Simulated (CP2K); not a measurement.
# BN2H7 (SMILES N[BH2-][NH3+]): GFN1-xTB

What is the energy difference between two shapes of BN2H7 at GFN1-xTB? 

Program for the calculation: CP2K 2026.2.

2 further runs of the same task are left out: 2 set aside as unsound or not needed.

### Step 1. The molecule

BN2H7 has 10 atoms, charge 0, and is taken as a singlet. SMILES: `N[BH2-][NH3+]`. Geometry: relaxed at GFN2-xTB. This is one conformer, not always the lowest.

Bond lengths: N1–B2 1.477 Å, B2–N3 1.755 Å, N1–H4 1.006 Å, N1–H5 1.007 Å, B2–H6 1.191 Å, B2–H7 1.191 Å, N3–H8 1.011 Å, N3–H9 1.012 Å, N3–H10 1.011 Å. Some angles: N1–B2–N3 102.0°, N1–B2–H6 115.7°, N1–B2–H7 115.8°, N3–B2–H6 102.2°, N3–B2–H7 102.2°, B2–N1–H4 117.7°, B2–N1–H5 117.6°, B2–N3–H8 106.8°, B2–N3–H9 111.3°, B2–N3–H10 106.1°.

### Step 2. Energy and forces at GFN1-xTB

File gas.inp:

```
&force_eval
  method QS
  &dft
    charge 0
    multiplicity 1
    &qs
      method XTB
      eps_default 1.0E-10
      &xtb
        gfn_type 1
        check_atomic_charges F
      &end xtb
    &end qs
    &poisson
      periodic NONE
      poisson_solver ANALYTIC
    &end poisson
    &scf
      scf_guess ATOMIC
      eps_scf 1.0E-06
      max_scf 80
      added_mos 2
      &diagonalization
        algorithm STANDARD
      &end diagonalization
      &mixing
        method DIRECT_P_MIXING
        alpha 0.4
      &end mixing
      &smear ON
        method FERMI_DIRAC
        electronic_temperature [K] 300
      &end smear
    &end scf
    &print
      &moments
        periodic F
        reference COM
        max_moment 1
      &end moments
      &mo ON
        energies T
        occupation_numbers T
        ndigits 6
        &each
          qs_scf 0
        &end each
        add_last NUMERIC
      &end mo
      &hirshfeld OFF
      &end hirshfeld
    &end print
  &end dft
  &subsys
    &cell
      abc [angstrom] 13.4 13 13
      periodic NONE
    &end cell
    &coord
      N     -1.212610     0.317700    -0.528990
      B      0.259990     0.420360    -0.486070
      N      0.659760    -0.636760     0.856480
      H     -1.626610    -0.128260    -1.330530
      H     -1.745120     1.140740    -0.299140
      H      0.694940     1.467180    -0.119760
      H      0.842120    -0.091620    -1.390460
      H      0.343230    -1.563600     0.604120
      H      1.653740    -0.629290     1.046120
      H      0.130560    -0.296460     1.648210
    &end coord
    &topology
      &center_coordinates
      &end center_coordinates
    &end topology
  &end subsys
  &print
    &forces ON
    &end forces
  &end print
&end force_eval
&global
  project_name gas
  run_type ENERGY_FORCE
  print_level MEDIUM
&end global
```

Run with:

```
$ OMP_NUM_THREADS=1 cp2k.psmp gas.inp > gas.out
```

What it wrote (excerpt; [...] marks lines left out):

```text
CP2K| version string:                                       CP2K version 2026.2
[...]
 GLOBAL| Method name                                                        CP2K
[...]
 GLOBAL| Run type                                                   ENERGY_FORCE
[...]
                             - Atoms:                                         10
[...]
                             - Spherical basis functions:                     26
[...]
 Number of electrons:                                                         20
[...]
     1 P_Mix/Diag. 0.40E+00    0.0     0.28481810       -11.5649103387 -1.16E+01
[...]
    10 DIIS/Diag.  0.12E-05    0.0     0.00000081       -11.6038399529 -1.89E-11
  *** SCF run converged in    10 steps ***
[...]
  Fermi energy:                                                -0.19388012798668
[...]
 TB_DIPOLE| Moment [Debye]          0.81718699      -2.00578357       2.55424632
 TB_DIPOLE| Derivative [a.u.]       0.00000000       0.00000000       0.00000000
[...]
 ENERGY| Total FORCE_EVAL ( QS ) energy [hartree]            -11.603839952921346
 FORCES| Atomic forces [hartree/bohr]
 FORCES|   Atom     x               y               z               |f|
 FORCES|      1 -8.56223647E-03  3.59692101E-04 -8.91925976E-04   8.61607821E-03
 FORCES|      2  1.52534785E-03 -1.55179424E-03  1.88992539E-03   2.88211197E-03
 FORCES|      3  5.05786548E-04 -1.35946507E-03  1.45747262E-03   2.05625673E-03
 FORCES|      4  1.65650202E-03 -2.16747657E-03 -7.29488429E-05   2.72896961E-03
 FORCES|      5  1.65375112E-03  3.55519323E-04  2.10202250E-03   2.69810773E-03
 FORCES|      6  2.20450153E-03  4.56179157E-03  2.78213726E-03   5.78014335E-03
 FORCES|      7  2.94856799E-03 -3.25614676E-03 -3.79169549E-03   5.80288717E-03
 FORCES|      8  1.17028407E-03  4.53358428E-03  1.08695266E-03   4.80670545E-03
 FORCES|      9 -5.49495262E-03  1.28559021E-04 -9.46921896E-04   5.57742708E-03
 FORCES|     10  2.39244796E-03 -1.60426366E-03 -3.61501823E-03   4.62231825E-03
 FORCES| Sum     1.21430643E-16  1.68701858E-16  1.55691432E-16
 FORCES| Total atomic force                                       2.59702792E-16
[...]
```

Wall time 1 s (1 thread of Intel Xeon 6975P-C (Granite Rapids), shared host); peak memory 0.19 GiB.

### Step 3. The distorted shape, same level

File gas.inp:

```
&GLOBAL
  PROJECT gas
  RUN_TYPE ENERGY_FORCE
  PRINT_LEVEL MEDIUM
&END GLOBAL
&FORCE_EVAL
  METHOD QUICKSTEP
  &DFT
    &QS
      METHOD XTB
      EPS_DEFAULT 1.0E-10
      &XTB
        GFN_TYPE 1
        CHECK_ATOMIC_CHARGES F
      &END XTB
    &END QS
    &POISSON
      PERIODIC NONE
      POISSON_SOLVER ANALYTIC
    &END POISSON
    &SCF
      SCF_GUESS ATOMIC
      EPS_SCF 1.0E-06
      MAX_SCF 80
      ADDED_MOS 2
      &DIAGONALIZATION
        ALGORITHM STANDARD
      &END DIAGONALIZATION
      &MIXING
        METHOD DIRECT_P_MIXING
        ALPHA 0.4
      &END MIXING
      &SMEAR ON
        METHOD FERMI_DIRAC
        ELECTRONIC_TEMPERATURE [K] 300
      &END SMEAR
    &END SCF
    &PRINT
      &MOMENTS
        PERIODIC F
        REFERENCE COM
        MAX_MOMENT 1
      &END MOMENTS
      &MO ON
        ENERGIES T
        OCCUPATION_NUMBERS T
        NDIGITS 6
        &EACH
          QS_SCF 0
        &END EACH
        ADD_LAST NUMERIC
      &END MO
      &HIRSHFELD OFF
      &END HIRSHFELD
    &END PRINT
  &END DFT
  &SUBSYS
    &CELL
      ABC 13.3 13 13
      PERIODIC NONE
    &END CELL
    &COORD
      N     -1.071994     0.237188    -0.520047
      B      0.248457     0.343106    -0.432760
      N      0.680049    -0.533685     0.820342
      H     -1.757478    -0.243035    -1.297376
      H     -1.751364     1.170238    -0.300395
      H      0.674199     1.523014    -0.073723
      H      0.897260    -0.093530    -1.376361
      H      0.326623    -1.516245     0.642166
      H      1.580501    -0.600613     1.293565
      H      0.126079    -0.370883     1.643328
    &END COORD
    &TOPOLOGY
      &CENTER_COORDINATES
      &END CENTER_COORDINATES
    &END TOPOLOGY
  &END SUBSYS
  &PRINT
    &FORCES ON
    &END FORCES
  &END PRINT
&END FORCE_EVAL
```

Run with:

```
$ OMP_NUM_THREADS=1 cp2k.psmp -i gas.inp > gas.out 2>&1
```

What it wrote (excerpt; [...] marks lines left out):

```text
CP2K| version string:                                       CP2K version 2026.2
[...]
 GLOBAL| Method name                                                        CP2K
[...]
 GLOBAL| Run type                                                   ENERGY_FORCE
[...]
                             - Atoms:                                         10
[...]
                             - Spherical basis functions:                     26
[...]
 Number of electrons:                                                         20
[...]
     1 P_Mix/Diag. 0.40E+00    0.0     0.34311017       -11.4866957074 -1.15E+01
[...]
    11 DIIS/Diag.  0.36E-06    0.0     0.00000041       -11.5367250851 -9.77E-13
  *** SCF run converged in    11 steps ***
[...]
  Fermi energy:                                                -0.20973393202176
[...]
 TB_DIPOLE| Moment [Debye]          0.31064173      -2.49529360       3.11408432
 TB_DIPOLE| Derivative [a.u.]       0.00000000       0.00000000       0.00000000
[...]
 ENERGY| Total FORCE_EVAL ( QS ) energy [hartree]            -11.536725085070765
 FORCES| Atomic forces [hartree/bohr]
 FORCES|   Atom     x               y               z               |f|
 FORCES|      1 -2.39804125E-01  3.11225404E-02 -3.41250570E-02   2.44211282E-01
 FORCES|      2  1.31310663E-01  5.41295434E-02 -1.92306945E-02   1.43325912E-01
 FORCES|      3 -4.26072589E-03 -7.47842215E-02  5.28929344E-02   9.16978521E-02
 FORCES|      4  5.64653147E-02  2.02998906E-02  4.22579291E-02   7.33903937E-02
 FORCES|      5  5.05532662E-02 -5.93272225E-02 -7.37074664E-03   7.82922726E-02
 FORCES|      6 -6.52254409E-03 -2.02203850E-02 -8.16362368E-03   2.27607623E-02
 FORCES|      7  3.03584484E-03 -1.39755182E-03  3.56800677E-03   4.88878076E-03
 FORCES|      8  1.99351897E-02  2.72318654E-02 -5.60390776E-03   3.42109641E-02
 FORCES|      9  5.42044661E-03  2.62084617E-03 -2.31563301E-02   2.39262555E-02
 FORCES|     10 -1.61333296E-02  2.03246948E-02 -1.06851050E-03   2.59715086E-02
 FORCES| Sum    -1.49186219E-16  2.42861287E-16  1.74990231E-16
 FORCES| Total atomic force                                       3.34454352E-16
[...]
```

It took 0.99 s on 1 thread of Intel Xeon 6975P-C (Granite Rapids), shared host; peak memory 0.2 GiB.

### Step 4. Summary of results

At GFN1-xTB:

| quantity | value |
| --- | --- |
| first shape: total energy | -11.60384 Eh |
| first shape: dipole moment (from atomic charges alone) | 3.35 D |
| first shape: HOMO energy | -9.63 eV |
| first shape: LUMO energy | -4.38 eV |
| first shape: HOMO–LUMO gap | 5.25 eV |
| first shape: dispersion energy | -5.91 kJ/mol |
| first shape: largest force on an atom | 0.443 eV/Å |
| distorted shape: total energy | -11.53673 Eh |
| distorted shape: dipole moment (from atomic charges alone) | 4.00 D |
| distorted shape: HOMO energy | -9.50 eV |
| distorted shape: LUMO energy | -4.81 eV |
| distorted shape: HOMO–LUMO gap | 4.69 eV |
| distorted shape: dispersion energy | -5.93 kJ/mol |
| distorted shape: largest force on an atom | 12.558 eV/Å |
| energy change with the atoms displaced | 1.826 eV |

With the atoms displaced the energy rises by 1.83 eV (176 kJ/mol). The first shape isn't relaxed at this level, so the change isn't measured from a minimum. The largest force (first shape) is 0.44 eV/Å: the shape isn't a stationary point for this species at this level. The dipole (first shape) comes from point charges on the atoms alone, without atomic dipoles, so it is partial. The dipole (distorted shape) comes from point charges on the atoms alone, without atomic dipoles, so it is partial.
